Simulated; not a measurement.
# C3H6F2 (1,3-difluoropropane) at MP2/cc-pVDZ

Aim: the energy change on altering one bond length of C3H6F2 (1,3-difluoropropane) at MP2/cc-pVDZ, from 2 runs. 

The calculation is run with an electronic-structure code.

49 further runs of the same task are left out: 49 set aside as unsound or not needed.

## 1. Starting point

C3H6F2 has 11 atoms, charge 0, and is taken as a singlet. As SMILES, `FCCCF`. The coordinates come from a PBE0-D4/def2-TZVP relaxation. This is one conformer, not always the lowest.

Bond lengths: F1–C2 1.383 Å, C2–C3 1.509 Å, C3–C4 1.507 Å, C4–F5 1.386 Å, C2–H6 1.096 Å, C2–H7 1.093 Å, C3–H8 1.093 Å, C3–H9 1.095 Å, C4–H10 1.095 Å, C4–H11 1.093 Å. Some angles: F1–C2–C3 109.8°, C2–C3–C4 112.4°, C3–C4–F5 110.3°, F1–C2–H6 107.7°, F1–C2–H7 107.9°, C3–C2–H6 111.1°, C3–C2–H7 111.3°, C2–C3–H8 109.6°, C2–C3–H9 109.3°, C4–C3–H8 109.6°.

## 2. The energy at MP2/cc-pVDZ

molecule.yaml

```yaml
crystal:
  periodic: [false, false, false]
  atoms:
    - {symbol: F, position_ang: [-1.964400, 1.432700, -0.107100]}
    - {symbol: C, position_ang: [-0.715300, 1.000700, 0.300600]}
    - {symbol: C, position_ang: [-0.375000, -0.298800, -0.387800]}
    - {symbol: C, position_ang: [0.967500, -0.838200, 0.034700]}
    - {symbol: F, position_ang: [1.975600, 0.040200, -0.331200]}
    - {symbol: H, position_ang: [-0.744500, 0.875300, 1.388600]}
    - {symbol: H, position_ang: [0.008000, 1.781800, 0.054100]}
    - {symbol: H, position_ang: [-0.388200, -0.154300, -1.471600]}
    - {symbol: H, position_ang: [-1.138100, -1.046200, -0.147100]}
    - {symbol: H, position_ang: [1.026200, -0.968100, 1.120800]}
    - {symbol: H, position_ang: [1.173400, -1.798000, -0.445900]}
basis:
  gaussian: {orbitals: cc-pVDZ}
accuracy: high
correlation: {method: mp2, frozen_orbitals: {C: 1, F: 1, H: 0}}
```

Command:

```sh
$ dft run molecule.yaml --threads 1 --pin off --max-ram 3480MiB --events-out events.jsonl --progress --plain --runs-dir runs
```

The program printed:

```text
Warning: RAYON_NUM_THREADS=1 ignored (pool sized by the plan → 1); use --threads N
Functional definition: HF
  name "HF"
  exchange = exact_x
  correlation = 0
2402 factors; integrals over basis functions are off by at most 3.6e-9 eV
mean field evaluation 1: about -8595.7738 eV, gradient 3.1e1 eV
mean field evaluation 2: about -8595.9735 eV, gradient 3.1e1 eV
mean field evaluation 4: about -8598.2500 eV, gradient 3.8e0 eV
mean field evaluation 8: about -8598.2886 eV, gradient 1.7e-1 eV
mean field evaluation 16: about -8598.2887 eV, gradient 2.2e-8 eV
mean field -8598.28872648 eV, -315.9812825686 hartree, gradient 2.2e-8 eV, S^2 0.000000; 0 other end points of the search recorded, 0 dependent functions left out
5 core orbitals not correlated: weight in the atoms' cores, before any rotation towards them, 1.000 or more for the frozen orbitals, at most 0.000 for the correlated occupied ones
reference -8598.28872648 eV, -315.9812825686 hartree; 16, 16 occupied and 79, 79 virtual orbitals, 2402 factors
second order -21.54099682 eV of doubles, -0.00000000 eV of singles
Total energy: -8619.82972329 eV, -316.7728996006 hartree
```

Run time: 4.8 s. Hardware: 1 thread of Arm Neoverse V1, shared host; peak memory 0.3 GiB.

## 3. The distorted shape, same level

molecule.yaml

```yaml
crystal:
  periodic: [false, false, false]
  atoms:
    - {symbol: F, position_ang: [-2.015456, 1.627666, -0.003818]}
    - {symbol: C, position_ang: [-0.766356, 1.195666, 0.403882]}
    - {symbol: C, position_ang: [-0.375000, -0.298800, -0.387800]}
    - {symbol: C, position_ang: [0.967500, -0.838200, 0.034700]}
    - {symbol: F, position_ang: [1.975600, 0.040200, -0.331200]}
    - {symbol: H, position_ang: [-0.795556, 1.070266, 1.491882]}
    - {symbol: H, position_ang: [-0.043056, 1.976766, 0.157382]}
    - {symbol: H, position_ang: [-0.388200, -0.154300, -1.471600]}
    - {symbol: H, position_ang: [-1.138100, -1.046200, -0.147100]}
    - {symbol: H, position_ang: [1.026200, -0.968100, 1.120800]}
    - {symbol: H, position_ang: [1.173400, -1.798000, -0.445900]}
basis:
  gaussian:
    orbitals: cc-pVDZ
correlation:
  method: mp2
  frozen_orbitals: {C: 1, F: 1, H: 0}
accuracy: high
```

Command:

```sh
$ dft run molecule.yaml --threads 1 --pin off --max-ram 3480MiB --events-out events.jsonl --progress --plain --runs-dir runs
```

The program printed:

```text
Warning: RAYON_NUM_THREADS=1 ignored (pool sized by the plan → 1); use --threads N
Functional definition: HF
  name "HF"
  exchange = exact_x
  correlation = 0
2395 factors; integrals over basis functions are off by at most 3.5e-9 eV
mean field evaluation 1: about -8595.2291 eV, gradient 3.1e1 eV
mean field evaluation 2: about -8595.4200 eV, gradient 3.1e1 eV
mean field evaluation 4: about -8597.6902 eV, gradient 3.7e0 eV
mean field evaluation 8: about -8597.7293 eV, gradient 1.8e-1 eV
mean field evaluation 16: about -8597.7294 eV, gradient 2.2e-8 eV
mean field -8597.72938092 eV, -315.9607269986 hartree, gradient 2.2e-8 eV, S^2 0.000000; 0 other end points of the search recorded, 0 dependent functions left out
5 core orbitals not correlated: weight in the atoms' cores, before any rotation towards them, 1.000 or more for the frozen orbitals, at most 0.000 for the correlated occupied ones
reference -8597.72938092 eV, -315.9607269986 hartree; 16, 16 occupied and 79, 79 virtual orbitals, 2395 factors
second order -21.60273446 eV of doubles, -0.00000000 eV of singles
Total energy: -8619.33211538 eV, -316.7546128472 hartree
```

Run time: 4.8 s. Hardware: 1 thread of Arm Neoverse V1, shared host; peak memory 0.3 GiB.

## 4. Outcome

Level: MP2/cc-pVDZ, 5 core orbitals frozen.

| quantity | value |
| --- | --- |
| first shape: total energy | -316.77290 Eh |
| first shape: correlation energy (5 core orbitals frozen) | -791.6 mEh |
| distorted shape: total energy | -316.75461 Eh |
| distorted shape: correlation energy (5 core orbitals frozen) | -793.9 mEh |
| energy change with the C2–C3 bond stretched from 1.509 to 1.736 Å | 0.498 eV |

With the C2–C3 bond stretched from 1.509 to 1.736 Å the energy rises by 0.50 eV (11.5 kcal/mol). The first shape isn't relaxed at this level, so the change isn't measured from a minimum.
